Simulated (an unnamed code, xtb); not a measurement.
System: CH2O2 (charge 0, triplet). 
Geometry from a B3LYP-D3(BJ)/def2-TZVP (unnamed code) optimisation:
```
C
O 1 1.3356
O 1 1.3803 2 111.19
H 3 0.9727 1 110.34 2 -31.57
H 1 1.0996 2 113.04 3 -134.05
```
Charge 0, spin multiplicity 3.

Harmonic wavenumbers from GFN2-xTB (xtb, at its own minimum), cm⁻¹: 269, 499, 729, 958, 1059, 1182, 1454, 2276, 3260.

Give the harmonic wavenumbers at B3LYP-D3(BJ)/def2-TZVP (unnamed code, finite differences of forces, unscaled).

183, 373, 864, 1046, 1110, 1184, 1315, 2947, 3632 cm⁻¹. Zero-point energy 18.1 kcal/mol.

From these and the geometry, give the ideal-gas thermochemistry at 298.15 K and 1 atm (rigid rotor, harmonic oscillator).

Point group C1, rotational symmetry number 1. Rotational constants 57.23, 12.07, 10.25 GHz. S(trans) 37.40, S(rot) 21.35, S(vib) 3.74, S(elec, spin only) 2.18, S 64.7 cal/(mol K). H(298) - H(0) 3.04 kcal/mol; G - E(el) 1.9 kcal/mol.
